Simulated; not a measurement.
System: C4H7O, net charge 0, doublet state. It need not be the lowest isomer of its formula. SMILES: [CH2]CCC=O
Geometry from a B3LYP-D3(BJ)/def2-TZVP optimisation:
```
C
H 1 1.0971
H 1 1.0979 2 104.76
C 1 1.5034 2 107.30 3 113.51
O 4 1.2037 1 125.02 2 125.00
H 4 1.1114 5 120.33 1 -179.98
C 1 1.5248 2 111.28 3 -120.25
H 7 1.0939 1 109.51 2 -63.95
H 7 1.1007 8 104.27 1 115.65
C 7 1.4836 8 110.55 9 118.93
H 10 1.0809 7 120.70 8 -36.78
H 10 1.0822 11 117.73 7 171.44
```
Charge 0, spin multiplicity 2.


Property: enthalpy of formation at 298 K (from the atomisation energy, B3LYP-D3(BJ)/def2-TZVP harmonic zero-point and thermal terms from the program, and the atoms' enthalpies of formation in the G2/97 table; no spin-orbit terms, and no core term in the frozen-core levels), in kJ/mol. Correlated levels leave the core frozen unless marked. Open shells are spin-unrestricted. No spin-orbit coupling. Non-relativistic. The coupled-cluster limit lacks core correlation, which all-electron functionals hold. CBS(X,Y): correlation extrapolated as X^-3; Hartree-Fock from the larger set. The bracket is a focal-point correction in the basis named.

```tsv
level	program	enthalpy of formation at 298 K (kJ/mol)	minus last row
PBE-D4/def2-TZVPD	unnamed code + dftd4	-136.4	-141.7
BLYP-D4/def2-TZVPD	unnamed code + dftd4	-4.7	-10.0
B97M-V/def2-TZVPD	unnamed code	-3.2	-8.5
LC-wPBE/def2-TZVPD	unnamed code	-13.0	-18.3
RPA@PBE/cc-pVTZ	unnamed code	332.0	326.7
RI-MP2/CBS(cc-pVTZ,cc-pVQZ)	unnamed code	-70.8	-76.1
RI-MP2/CBS(cc-pVTZ,cc-pVQZ)+[CCSD(T)-MP2]/cc-pVTZ	unnamed code	5.3	0.0
```
